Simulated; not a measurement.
## Relaxing NbAg

These are results of DFT PBE, scalar-relativistic, plane waves, PAW, not measurements.

NbAg was placed on the AuCd (B19) structure type (Pmma, No. 51), with Nb in place of Cd, Ag in place of Au, at a guessed volume.

Input of the last, converged step (default PAW datasets):

```yaml
crystal:
  lattice:
    - [4.795496949, 0.0, 0.0]
    - [0.0, 2.7766696985, 0.0]
    - [0.0, 0.0, 5.3081617784]
  atoms:
    - { symbol: Nb, position: [0.75, 0.0, 0.6508309087] }
    - { symbol: Nb, position: [0.25, 0.0, 0.3491690913] }
    - { symbol: Ag, position: [0.75, 0.5, 0.149407422] }
    - { symbol: Ag, position: [0.25, 0.5, 0.850592578] }
basis:
  ecutwfc: 420
kpoints:
  mp_grid: { grid: [10, 16, 10] }
hamiltonian:
  xc: pbe
scf:
  occupations: { method: gaussian, width: 0.1 }
output:
  forces: true
  stress: true
  eigenvalues: true
relax:
  adjacent_minimum: "off"
  f_tol: 0.01
  max_steps: 80
  cell: { stress_tol: 0.05 }
```

Launched as:

```bash
dft run input.yaml --threads 1 --pin off --max-ram 2560MiB --backend cpu --events-out ev --progress --plain --runs-dir out
```

Time: 4.2 min on 1 thread of Arm Neoverse V2, with other jobs on the host, peak memory 0.83 GiB.

The program printed at the end:

```
SCF converged after 8 iterations
Free energy (F): -24284.598959 eV
Harris-Foulkes:  -24284.598959 eV  (|F-HF|=0.00e0)
Internal energy: -24284.584130 eV  (E = F + TS)
E sigma→0 (E₀):  -24284.591545 eV
Entropy (-TS):   -0.014829 eV (-3.707 meV/atom)
Fermi energy:    17.672143 eV
--- Per-component energies (eV) ---
  E_band       = -618.763941
  E_kinetic    = 1839.875631
  E_local      = -6197.864756  (includes V_loc(G=0)·N_el)
  E_nonlocal   = 396.156029
  E_hartree    = 2635.203489
  E_xc         = -721.232027
  E_vxc        = -896.395088  (∫ρ·V_xc dr)
  E_paw        = -13946.404914  (= ΣΔE_a)
  E_vpaw       = -1030.943369  (= ΣTr[D̂ρ^β])
  E_aug_tail   = 0.000633  (compensation charges beyond the density's cutoff)
  E_ewald      = -8290.318216
  E_smearing   = -0.014829  (= −TS)
  E_closure    =  0.000000  (closes the sum)
  Σ components = -24284.598959   (vs F -24284.598959, Δ=0.00e0)
--- Forces (eV/Å), atoms counted from 1 ---
  atom   1  Nb     0.00000000     0.00000000    -0.00001320
  atom   2  Nb     0.00000000     0.00000000     0.00001320
  atom   3  Ag     0.00000000     0.00000000    -0.00009818
  atom   4  Ag     0.00000000     0.00000000     0.00009818
  max |Σ_I F_I| component: 1.36e-20 eV/Å
--- Stress (GPa, compression-positive) ---
        0.000052       0.000000       0.000000
        0.000000      -0.004944       0.000000
        0.000000       0.000000       0.001515
  P = ⅓ Tr σ = -0.0011 GPa (-0.011 kbar)
--- Relaxed structure (5 steps of the walk, 4 accepted, 1 SCFs on fresh bases) ---
  F+E_penalty+E_count = -24284.59895924 eV   max|allowed force component| = 9.818e-5 eV/Å   (the final SCF, on the basis selected at the relaxed cell)
  cell:  # Å, volume = 70.7214 Å³
    - [4.778332, 0.0, 0.0]
    - [0.0, 2.780567, 0.0]
    - [0.0, 0.0, 5.322811]
  atoms:
    - { symbol: Nb, position: [0.75, 0.0, 0.646473] }
    - { symbol: Nb, position: [0.250000, 0.0, 0.353527] }
    - { symbol: Ag, position: [0.75, 0.500000, 0.146273] }
    - { symbol: Ag, position: [0.250000, 0.500000, 0.853727] }
```

Absolute energies hang on the potentials; compare differences alone.

The result has space group Pmma (No. 51). Nb has 4 Nb at 2.78–2.85 Å and 8 Ag at 2.98–3.00 Å; around Ag lie 4 Ag at 2.78–2.85 Å and 8 Nb at 2.98–3.00 Å.

Against the elements it lies at 0.27 eV/atom. Formation energies are uncorrected and refer to the elements' standard structures at the same level.

For metals, differences of a few meV/atom aren't resolved.

Symmetry constrained the relaxation, so the result can be a saddle point.